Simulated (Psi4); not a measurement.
**H2NO (SMILES N[O]) at UBLYP/cc-pVTZ**

What is the vertical doublet–quartet gap of H2NO at UBLYP/cc-pVTZ? 

The results are computed with Psi4 1.11.

2 further runs of the same task are left out: 2 set aside as unsound or not needed.

## (1) Starting point

H2NO: 4 atoms, total charge 0, spin state doublet. SMILES: `N[O]`. Geometry: relaxed at GFN2-xTB.

Bond lengths: N1–O2 1.277 Å, N1–H3 1.017 Å, N1–H4 1.017 Å. Angles: O2–N1–H3 118.4°, O2–N1–H4 118.4°, H3–N1–H4 119.4°.

## (2) Energy and gradient at UBLYP/cc-pVTZ

The input, h2no.xyz:

```xyz
4
H2NO
N     -0.015110     0.041110    -0.107550
O      0.804330     0.357230     0.819800
H     -0.968410     0.390510    -0.050090
H      0.179190    -0.788850    -0.662160
```

The input, run.py:

```python
import psi4

psi4.set_memory('1600 MB')
psi4.set_num_threads(1)
psi4.core.set_output_file('psi4.out', False)

with open('h2no.xyz') as f:
    atoms = ''.join(f.readlines()[2:])
mol = psi4.geometry('0 2\n' + atoms + 'symmetry c1\nno_reorient\nno_com')

psi4.set_options({
    'basis': 'cc-pVTZ',
    'reference': 'uks',
    'puream': True,
    'e_convergence': 1e-09,
    'd_convergence': 1e-08,
    'scf_type': 'pk',
    'dft_radial_points': 99,
    'dft_spherical_points': 590,
    'maxiter': 200,
})

E, wfn = psi4.gradient('BLYP', return_wfn=True)
psi4.oeprop(wfn, 'QUADRUPOLE', 'LOWDIN_CHARGES', 'DIPOLE', title='BLYP')
print('gradient / Eh bohr^-1')
print(E.np.round(6))
print(f'energy = {wfn.energy():.10f} Eh')
```

Command:

```
$ python run.py
```

psi4.out:

```text
[...]
  Running in c1 symmetry.
[...]
  Nuclear repulsion =   35.074734111223819
[...]
  Multiplicity = 2
[...]
  Nalpha       = 9
  Nbeta        = 8
[...]
    Number of basis functions: 88
[...]
   @UKS iter   1:  -130.95090671351798   -1.42708e-01   7.45689e-03 DIIS/ADIIS
[...]
   @UKS iter  12:  -131.12137170309714   -4.83169e-13   1.65184e-09 DIIS
[...]
   @S^2 Observed:                7.522301089E-01
[...]
    Orbital Energies [Eh]
    ---------------------
    Alpha Occupied:
       1A    -18.783895     2A    -14.096441     3A     -0.997543
       4A     -0.704630     5A     -0.509595     6A     -0.417731
       7A     -0.376969     8A     -0.218191     9A     -0.166699
    Alpha Virtual:
      10A     -0.002548    11A      0.056900    12A      0.145259
      13A      0.285275    14A      0.364988    15A      0.380681
      16A      0.391400    17A      0.477271    18A      0.485811
      19A      0.540657    20A      0.552013    21A      0.589153
      22A      0.663812    23A      0.806667    24A      0.894036
      25A      0.934080    26A      1.044433    27A      1.150620
[...]
  @UKS Final Energy:  -131.12137170309714
   => Energetics <=
    Nuclear Repulsion Energy =             35.0747341112238189
    One-Electron Energy =                -248.5369639255584389
    Two-Electron Energy =                  98.5192961867795560
    DFT Exchange-Correlation Energy =     -16.1784380755420791
    Empirical Dispersion Energy =           0.0000000000000000
    VV10 Nonlocal Energy =                  0.0000000000000000
    Total Energy =                       -131.1213717030971395
[...]
  -Total Gradient:
     Atom            X                  Y                   Z
    ------   -----------------  -----------------  -----------------
       1        0.002129355666    -0.000324471466     0.004624681795
       2       -0.011140410124    -0.004637911049    -0.011946858314
       3        0.007308469670    -0.000396566772     0.002168372202
       4        0.001702609763     0.005359176683     0.005153413287
[...]
 Multipole Moments:
 ------------------------------------------------------------------------------------
     Multipole            Electronic (a.u.)      Nuclear  (a.u.)        Total (a.u.)
 ------------------------------------------------------------------------------------
 L = 1.  Multiply by 2.5417464519 to convert [e a0] to [Debye]
 Dipole X            :        -11.2798385           10.4684213           -0.8114171
 Dipole Y            :         -5.6092222            5.1915879           -0.4176343
 Dipole Z            :        -10.3416326            9.6249421           -0.7166905
 Magnitude           :                                                    1.1603713
 L = 2.  Multiply by 1.3450342976 to convert [e a0^2] to [Debye ang]
 Quadrupole XX       :        -30.9243323           21.9516896           -8.9726427
 Quadrupole XY       :         -7.2517622            6.3378202           -0.9139420
[...]
```

The script printed:

```text
Memory set to   1.490 GiB by Python driver.
  Threads set to 1 by Python driver.
gradient / Eh bohr^-1
[[ 0.002129 -0.000324  0.004625]
 [-0.01114  -0.004638 -0.011947]
 [ 0.007308 -0.000397  0.002168]
 [ 0.001703  0.005359  0.005153]]
energy = -131.1213717031 Eh
```

It took 17 s on 1 thread of Intel Xeon 6975P-C (Granite Rapids), shared host; peak memory 0.89 GiB.

## (3) The quartet, same level

The input, job.inp:

```
memory 1600 mb

molecule m {
  0 4
  N     -0.015110     0.041110    -0.107550
  O      0.804330     0.357230     0.819800
  H     -0.968410     0.390510    -0.050090
  H      0.179190    -0.788850    -0.662160
  symmetry c1
  no_reorient
  no_com
}

set basis cc-pVTZ
set reference uks
set puream true
set e_convergence 1e-09
set d_convergence 1e-08
set scf_type pk
set dft_radial_points 99
set dft_spherical_points 590
set maxiter 200

e_tot, wfn = gradient("blyp", return_wfn=True)
print_variables()
```

Command:

```
$ psi4 -n 1 job.inp job.out
```

job.out:

```text
[...]
  Running in c1 symmetry.
[...]
  Nuclear repulsion =   35.074734111223819
[...]
  Multiplicity = 4
[...]
  Nalpha       = 10
  Nbeta        = 7
[...]
    Number of basis functions: 88
[...]
   @UKS iter   1:  -130.72093482334495    8.72635e-02   7.43077e-03 DIIS/ADIIS
[...]
   @UKS iter  13:  -130.88430641658923   -7.95808e-13   1.58010e-09 DIIS
[...]
   @S^2 Observed:                3.754218400E+00
[...]
    Orbital Energies [Eh]
    ---------------------
    Alpha Occupied:
       1A    -19.000329     2A    -14.169358     3A     -1.155089
       4A     -0.804850     5A     -0.606342     6A     -0.563058
       7A     -0.502403     8A     -0.418557     9A     -0.283061
      10A     -0.043421
    Alpha Virtual:
      11A      0.015800    12A      0.048400    13A      0.244195
      14A      0.296611    15A      0.300385    16A      0.330272
      17A      0.418978    18A      0.419699    19A      0.475933
      20A      0.479686    21A      0.497747    22A      0.571878
      23A      0.751155    24A      0.857196    25A      0.874048
[...]
  @UKS Final Energy:  -130.88430641658923
   => Energetics <=
    Nuclear Repulsion Energy =             35.0747341112238189
    One-Electron Energy =                -246.3346121198615322
    Two-Electron Energy =                  96.4319700347875965
    DFT Exchange-Correlation Energy =     -16.0563984427391127
    Empirical Dispersion Energy =           0.0000000000000000
    VV10 Nonlocal Energy =                  0.0000000000000000
    Total Energy =                       -130.8843064165892258
[...]
 Multipole Moments:
 ------------------------------------------------------------------------------------
     Multipole            Electronic (a.u.)      Nuclear  (a.u.)        Total (a.u.)
 ------------------------------------------------------------------------------------
 L = 1.  Multiply by 2.5417464519 to convert [e a0] to [Debye]
 Dipole X            :         -9.9644979           10.4684213            0.5039235
 Dipole Y            :         -4.9376139            5.1915879            0.2539740
 Dipole Z            :         -9.1693821            9.6249421            0.4555600
 Magnitude           :                                                    0.7252424
[...]
  -Total Gradient:
     Atom            X                  Y                   Z
    ------   -----------------  -----------------  -----------------
       1       -0.041257014161    -0.026621275557    -0.026057003356
       2       -0.017325570601    -0.007880783682    -0.017297985208
       3        0.078644515220    -0.033466384772    -0.004643741703
       4       -0.020061773249     0.067968744264     0.047998446782
[...]
```

It took 16 s on 1 thread of Intel Xeon 6975P-C (Granite Rapids), shared host; peak memory 0.89 GiB.

## (4) What came out

Level: UBLYP/cc-pVTZ.

| quantity | value |
| --- | --- |
| doublet: total energy | -131.12137 Eh |
| doublet: dipole moment | 2.95 D |
| doublet: HOMO energy (highest over α and β) | -4.54 eV |
| doublet: LUMO energy (lowest over α and β) | -2.76 eV |
| doublet: ⟨S²⟩ | 0.752 |
| doublet: largest force on an atom | 0.873 eV/Å |
| quartet: total energy | -130.88431 Eh |
| quartet: dipole moment | 1.84 D |
| quartet: HOMO energy (highest over α and β) | -1.18 eV |
| quartet: ⟨S²⟩ | 3.754 |
| quartet: largest force on an atom | 4.401 eV/Å |
| vertical energy of the quartet above the doublet | 6.451 eV |

**Reading.** At this shape the quartet lies 6.45 eV (149 kcal/mol) above the doublet. The largest force (doublet) is 0.87 eV/Å: the shape isn't a stationary point for this species at this level.
